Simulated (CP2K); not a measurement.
**SiH2OF (SMILES [O][SiH2]F): UMP2/Ahlrichs-pVDZ (ngrids 4)**

Aim: the vertical electron affinity of SiH2OF at UMP2/Ahlrichs-pVDZ (ngrids 4), from 2 runs. 

The calculation is run with CP2K 2026.2.

4 further runs of the same task are left out: 4 that didn't finish.

## 1. The molecule

SiH2OF has 5 atoms, charge 0, and is taken as a doublet. SMILES: `[O][SiH2]F`. The coordinates come from a GFN2-xTB relaxation.

Bond lengths: O1–Si2 1.521 Å, Si2–F3 1.609 Å, Si2–H4 1.490 Å, Si2–H5 1.490 Å. Angles: O1–Si2–F3 120.4°, O1–Si2–H4 117.2°, O1–Si2–H5 117.5°, F3–Si2–H4 100.5°, F3–Si2–H5 100.5°, H4–Si2–H5 96.5°.

## 2. The energy at UMP2/Ahlrichs-pVDZ (ngrids 4)

run.inp reads:

```
&FORCE_EVAL
   METHOD QUICKSTEP
   &DFT
      BASIS_SET_FILE_NAME EMSL_BASIS_SETS
      POTENTIAL_FILE_NAME POTENTIAL
      MULTIPLICITY 2
      LSD T
      # Quickstep
      &QS
         METHOD GAPW
         EPS_DEFAULT 1.0E-10
      &END
      # plane-wave cutoff in Ry
      &MGRID
         CUTOFF 250
         REL_CUTOFF 60
         NGRIDS 4
      &END
      # no periodic images
      &POISSON
         PERIODIC NONE
         POISSON_SOLVER MULTIPOLE
      &END
      # self-consistent field
      &SCF
         SCF_GUESS ATOMIC
         EPS_SCF 1.0E-06
         MAX_SCF 40
         &OT
            MINIMIZER CG
            PRECONDITIONER FULL_SINGLE_INVERSE
            LINESEARCH 3PNT
         &END
         &OUTER_SCF
            EPS_SCF 1.0E-06
            MAX_SCF 10
         &END
      &END
      # exchange and correlation
      &XC
         &XC_FUNCTIONAL NONE
         &END
         &HF
            FRACTION 1
            &SCREENING
               EPS_SCHWARZ 1.0E-09
            &END
            &MEMORY
               MAX_MEMORY 1050
            &END
         &END
         # correlation from orbitals
         &WF_CORRELATION
            &MP2
               METHOD DIRECT_CANONICAL
            &END
            MEMORY 900
         &END
      &END
      &PRINT
         &MOMENTS
            PERIODIC F
            REFERENCE COM
            MAX_MOMENT 1
         &END
         &MO_CUBES
            NLUMO 1
            NHOMO -1
            WRITE_CUBE F
         &END
         &HIRSHFELD OFF
         &END
      &END
   &END
   # atoms, cell and kinds
   &SUBSYS
      &CELL
         ABC 12.5 12 11.8
         PERIODIC NONE
      &END
      &COORD
         O      5.001875     6.738200     6.798975
         Si     6.184545     6.163280     6.033905
         F      7.498125     5.665060     6.818055
         H      5.924095     4.982820     5.161985
         H      6.804335     7.017180     4.981945
      &END
      &KIND O
         BASIS_SET Ahlrichs-pVDZ
         POTENTIAL ALL
      &END
      &KIND Si
         BASIS_SET Ahlrichs-pVDZ
         POTENTIAL ALL
      &END
      &KIND F
         BASIS_SET Ahlrichs-pVDZ
         POTENTIAL ALL
      &END
      &KIND H
         BASIS_SET Ahlrichs-pVDZ
         POTENTIAL ALL
      &END
   &END
&END

&GLOBAL
   PROJECT run
   RUN_TYPE ENERGY
   PRINT_LEVEL MEDIUM
&END
```

Run with:

```console
$ OMP_NUM_THREADS=1 cp2k.psmp -i run.inp -o run.out
```

Standard output:

```text
CP2K| version string:                                       CP2K version 2026.2
[...]
 GLOBAL| Method name                                                        CP2K
[...]
 GLOBAL| Run type                                                         ENERGY
[...]
 DFT| Spin unrestricted (spin-polarized) Kohn-Sham calculation               UKS
 DFT| Multiplicity                                                             2
[...]
 DFT| Charge                                                                   0
[...]
 QS| Method:                                                                GAPW
[...]
 QS| Density cutoff [a.u.]:                                                125.0
[...]
 QS| Relative density cutoff [a.u.]:                                        30.0
[...]
                             - Atoms:                                          5
[...]
                             - Spherical basis functions:                     56
[...]
 Number of electrons:                                                         17
[...]
     1 OT CG       0.64E-01    2.7     0.58680608      -433.6594741876 -4.34E+02
[...]
    13 OT CG       0.15E-01    0.7     0.00000094      -464.1743425840 -2.62E-11
  *** SCF run converged in    13 steps ***
[...]
  Overlap energy of the core charge distribution:               0.00000056415668
  Self energy of the core charge distribution:               -305.95486507513300
  Core Hamiltonian energy:                                   -171.64253014607354
  Hartree energy:                                              67.18250274453911
  Exchange-correlation energy:                                  0.00000000000000
  Hartree-Fock Exchange energy:                               -39.52661918166274
[...]
                     Mulliken Population Analysis
 #  Atom  Element  Kind  Atomic population (alpha,beta) Net charge  Spin moment
       1     O        1         4.628067     3.642604    -0.270671     0.985463
       2     Si       2         6.402616     6.532639     1.064745    -0.130024
       3     F        3         4.736198     4.740558    -0.476756    -0.004361
       4     H        4         0.616837     0.541880    -0.158717     0.074957
       5     H        4         0.616282     0.542319    -0.158601     0.073964
 # Total charge and spin       17.000000    16.000000     0.000000     1.000000
[...]
  Dipole moment [Debye]
    X= -0.9828989E+00 Y=  0.3777384E+00 Z= -0.6491247E+00  Total=      1.2369880
[...]
 HOMO - LUMO gap [eV] :   12.656393
[...]
 ENERGY| Total FORCE_EVAL ( QS ) energy [hartree]           -464.609866758150190
[...]
```

Run time: 7.5 min. Hardware: 1 thread of Arm Neoverse V1, shared host; peak memory 0.74 GiB.

## 3. The singlet anion at the same level

calc.inp reads:

```
&GLOBAL
 PROJECT calc
 RUN_TYPE ENERGY
 PRINT_LEVEL MEDIUM
&END GLOBAL

&FORCE_EVAL
 METHOD QS
 &DFT
  BASIS_SET_FILE_NAME EMSL_BASIS_SETS
  POTENTIAL_FILE_NAME POTENTIAL
  CHARGE -1
  &QS
   METHOD GAPW
   EPS_DEFAULT 1.0E-10
  &END QS
  # real-space grids
  &MGRID
   CUTOFF 250
   REL_CUTOFF 60
   NGRIDS 4
  &END MGRID
  # isolated system
  &POISSON
   PERIODIC NONE
   POISSON_SOLVER MULTIPOLE
  &END POISSON
  # self-consistent field
  &SCF
   SCF_GUESS ATOMIC
   EPS_SCF 1.0E-06
   MAX_SCF 50
   &OT
    MINIMIZER DIIS
    PRECONDITIONER FULL_ALL
   &END OT
   &OUTER_SCF
    EPS_SCF 1.0E-06
    MAX_SCF 8
   &END OUTER_SCF
  &END SCF
  &XC
   &XC_FUNCTIONAL NONE
   &END XC_FUNCTIONAL
   &HF
    FRACTION 1
    &SCREENING
     EPS_SCHWARZ 1.0E-09
    &END SCREENING
    &MEMORY
     MAX_MEMORY 1050
    &END MEMORY
   &END HF
   &WF_CORRELATION
    &MP2
     METHOD DIRECT_CANONICAL
    &END MP2
    MEMORY 900
   &END WF_CORRELATION
  &END XC
  &PRINT
   &MOMENTS
    PERIODIC F
    REFERENCE COM
    MAX_MOMENT 1
   &END MOMENTS
   &MO_CUBES
    NLUMO 1
    NHOMO -1
    WRITE_CUBE F
   &END MO_CUBES
   &HIRSHFELD OFF
   &END HIRSHFELD
  &END PRINT
 &END DFT
 &SUBSYS
  &CELL
   ABC 12.5 12 11.8
   PERIODIC NONE
  &END CELL
  &COORD
   O      5.001875     6.738200     6.798975
   Si     6.184545     6.163280     6.033905
   F      7.498125     5.665060     6.818055
   H      5.924095     4.982820     5.161985
   H      6.804335     7.017180     4.981945
  &END COORD
  &KIND O
   BASIS_SET Ahlrichs-pVDZ
   POTENTIAL ALL
  &END KIND
  &KIND Si
   BASIS_SET Ahlrichs-pVDZ
   POTENTIAL ALL
  &END KIND
  &KIND F
   BASIS_SET Ahlrichs-pVDZ
   POTENTIAL ALL
  &END KIND
  &KIND H
   BASIS_SET Ahlrichs-pVDZ
   POTENTIAL ALL
  &END KIND
 &END SUBSYS
&END FORCE_EVAL
```

Run with:

```console
$ OMP_NUM_THREADS=1 cp2k.psmp -i calc.inp > calc.out 2>&1
```

Standard output:

```text
CP2K| version string:                                       CP2K version 2026.2
[...]
 GLOBAL| Method name                                                        CP2K
[...]
 GLOBAL| Run type                                                         ENERGY
[...]
 DFT| Spin restricted Kohn-Sham (RKS) calculation                            RKS
 DFT| Multiplicity                                                             1
[...]
 DFT| Charge                                                                  -1
[...]
 QS| Method:                                                                GAPW
[...]
 QS| Density cutoff [a.u.]:                                                125.0
[...]
 QS| Relative density cutoff [a.u.]:                                        30.0
[...]
                             - Atoms:                                          5
[...]
                             - Spherical basis functions:                     56
[...]
 Number of electrons:                                                         34
[...]
     1 OT DIIS     0.15E+00    2.6     0.38432105      -447.5092410761 -4.48E+02
[...]
    46 OT DIIS     0.15E+00    0.4     0.00000084      -464.2558011249 -6.57E-10
  *** SCF run converged in    46 steps ***
[...]
  Overlap energy of the core charge distribution:               0.00000056415668
  Self energy of the core charge distribution:               -305.95486507513300
  Core Hamiltonian energy:                                   -171.41377665358479
  Hartree energy:                                              67.16699517769112
  Exchange-correlation energy:                                  0.00000000000000
  Hartree-Fock Exchange energy:                               -39.79797861190302
[...]
                     Mulliken Population Analysis
 #  Atom  Element  Kind  Atomic population                           Net charge
       1     O        1          8.824347                             -0.824347
       2     Si       2         12.893273                              1.106727
       3     F        3          9.541716                             -0.541716
       4     H        4          1.370439                             -0.370439
       5     H        4          1.370225                             -0.370225
 # Total charge                             34.000000                 -1.000000
[...]
  Dipole moment [Debye]
    X=  0.2457482E+01 Y= -0.1053201E+01 Z= -0.9506405E-01  Total=      2.6753480
[...]
 WARNING : did not converge in ot_eigensolver
 number of iterations          299  exceeded maximum
 current gradient / target gradient   2.5629108829316300E-004  /    1.0000000000000001E-005
[...]
 HOMO - LUMO gap [eV] :   16.115126
[...]
 ENERGY| Total FORCE_EVAL ( QS ) energy [hartree]           -464.747988923876278
[...]
```

It took 26 s on 1 thread of Arm Neoverse V1, shared host; peak memory 0.7 GiB.

## 4. Summary of results

Level: UMP2/Ahlrichs-pVDZ (ngrids 4).

| quantity | value |
| --- | --- |
| doublet SiH2OF: total energy | -464.60987 Eh |
| doublet SiH2OF: dipole moment (of the density that the program reports) | 1.24 D |
| doublet SiH2OF: HOMO energy (Hartree–Fock orbitals) (highest over α and β) | -12.89 eV |
| doublet SiH2OF: LUMO energy (Hartree–Fock orbitals) (lowest over α and β) | -0.24 eV |
| doublet SiH2OF: correlation energy | -435.5 mEh |
| doublet SiH2OF: ⟨S²⟩ of the reference determinant | 0.760 |
| singlet anion: total energy | -464.74799 Eh |
| singlet anion: HOMO energy (Hartree–Fock orbitals) | -4.65 eV |
| singlet anion: LUMO energy (Hartree–Fock orbitals) | 11.47 eV |
| singlet anion: HOMO–LUMO gap (to an unbound level, set by the basis) | 16.12 eV |
| singlet anion: correlation energy | -492.2 mEh |
| vertical electron affinity (to the singlet anion) | 3.758 eV |

What this shows: At fixed nuclei the extra electron is bound by 3.76 eV (363 kJ/mol).
